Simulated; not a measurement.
A set of cells, compared by their lattice constants.

Cell A: Si (Pm-3n), 46 atoms in the cell; this is a structure built by hand that this text hasn't matched to a measured one, k-point mesh 4×4×4 on the run's own vectors.
```
Si
1.0
   10.23157     0.00000     0.00000
    0.00000    10.23157     0.00000
    0.00000     0.00000    10.23157
Si
46
Direct
  0.25000   0.00000   0.50000
  0.75000   0.00000   0.50000
  0.50000   0.25000   0.00000
  0.50000   0.75000   0.00000
  0.00000   0.50000   0.25000
  0.00000   0.50000   0.75000
  0.18368   0.18368   0.18368
  0.81632   0.81632   0.18368
  0.81632   0.18368   0.81632
  0.18368   0.81632   0.81632
  0.68368   0.68368   0.31632
  0.31632   0.31632   0.31632
  0.68368   0.31632   0.68368
  0.31632   0.68368   0.68368
  0.81632   0.81632   0.81632
  0.18368   0.18368   0.81632
  0.18368   0.81632   0.18368
  0.81632   0.18368   0.18368
  0.31632   0.31632   0.68368
  0.68368   0.68368   0.68368
  0.31632   0.68368   0.31632
  0.68368   0.31632   0.31632
  0.00000   0.30783   0.11719
  0.00000   0.69217   0.11719
  0.00000   0.30783   0.88281
  0.00000   0.69217   0.88281
  0.11719   0.00000   0.30783
  0.11719   0.00000   0.69217
  0.88281   0.00000   0.30783
  0.88281   0.00000   0.69217
  0.30783   0.11719   0.00000
  0.69217   0.11719   0.00000
  0.30783   0.88281   0.00000
  0.69217   0.88281   0.00000
  0.80783   0.50000   0.38281
  0.19217   0.50000   0.38281
  0.80783   0.50000   0.61719
  0.19217   0.50000   0.61719
  0.50000   0.61719   0.19217
  0.50000   0.61719   0.80783
  0.50000   0.38281   0.19217
  0.50000   0.38281   0.80783
  0.61719   0.80783   0.50000
  0.61719   0.19217   0.50000
  0.38281   0.80783   0.50000
  0.38281   0.19217   0.50000
```

Cell B: Li4Si23 (Pm-3n), 54 atoms in the cell; this is a structure built by hand that this text hasn't matched to a measured one, k-point mesh 4×4×4 on the run's own vectors.
```
CELL_PARAMETERS angstrom
     10.18765     0.00000     0.00000
      0.00000    10.18765     0.00000
      0.00000     0.00000    10.18765
ATOMIC_POSITIONS crystal
  Si 0.25000 0.00000 0.50000
  Si 0.75000 0.00000 0.50000
  Si 0.50000 0.25000 0.00000
  Si 0.50000 0.75000 0.00000
  Si 0.00000 0.50000 0.25000
  Si 0.00000 0.50000 0.75000
  Si 0.18393 0.18393 0.18393
  Si 0.81607 0.81607 0.18393
  Si 0.81607 0.18393 0.81607
  Si 0.18393 0.81607 0.81607
  Si 0.68393 0.68393 0.31607
  Si 0.31607 0.31607 0.31607
  Si 0.68393 0.31607 0.68393
  Si 0.31607 0.68393 0.68393
  Si 0.81607 0.81607 0.81607
  Si 0.18393 0.18393 0.81607
  Si 0.18393 0.81607 0.18393
  Si 0.81607 0.18393 0.18393
  Si 0.31607 0.31607 0.68393
  Si 0.68393 0.68393 0.68393
  Si 0.31607 0.68393 0.31607
  Si 0.68393 0.31607 0.31607
  Si 0.00000 0.30838 0.11673
  Si 0.00000 0.69162 0.11673
  Si 0.00000 0.30838 0.88327
  Si 0.00000 0.69162 0.88327
  Si 0.11673 0.00000 0.30838
  Si 0.11673 0.00000 0.69162
  Si 0.88327 0.00000 0.30838
  Si 0.88327 0.00000 0.69162
  Si 0.30838 0.11673 0.00000
  Si 0.69162 0.11673 0.00000
  Si 0.30838 0.88327 0.00000
  Si 0.69162 0.88327 0.00000
  Si 0.80838 0.50000 0.38327
  Si 0.19162 0.50000 0.38327
  Si 0.80838 0.50000 0.61673
  Si 0.19162 0.50000 0.61673
  Si 0.50000 0.61673 0.19162
  Si 0.50000 0.61673 0.80838
  Si 0.50000 0.38327 0.19162
  Si 0.50000 0.38327 0.80838
  Si 0.61673 0.80838 0.50000
  Si 0.61673 0.19162 0.50000
  Si 0.38327 0.80838 0.50000
  Si 0.38327 0.19162 0.50000
  Li 0.00000 0.00000 0.00000
  Li 0.50000 0.50000 0.50000
  Li 0.25000 0.50000 0.00000
  Li 0.75000 0.50000 0.00000
  Li 0.00000 0.25000 0.50000
  Li 0.00000 0.75000 0.50000
  Li 0.50000 0.00000 0.25000
  Li 0.50000 0.00000 0.75000
```

Computed with an electronic-structure code (plane waves, PAW), the program's default PAW set. Each column's cells are at rest at that level. Cells are local rest points, mostly with their start's symmetry. Larger cells are relaxed from a start prepared with the learned potential CHGNet, on a coarser mesh till forces fall under 0.03 eV/Å, which some starts already meet. The meshes named are those of the closing points. Distinct lengths of the conventional cell; for sheets those of the run's cell.

Values (Å):

```tsv
cell	PBE	r2SCAN (own geometry)
A	10.232	10.188
B	10.188	10.150
```

With PBE the first length of A exceeds that of B by 0.044 Å. With r2SCAN (own geometry) the first length of A exceeds that of B by 0.038 Å.

The program is an electronic-structure code.
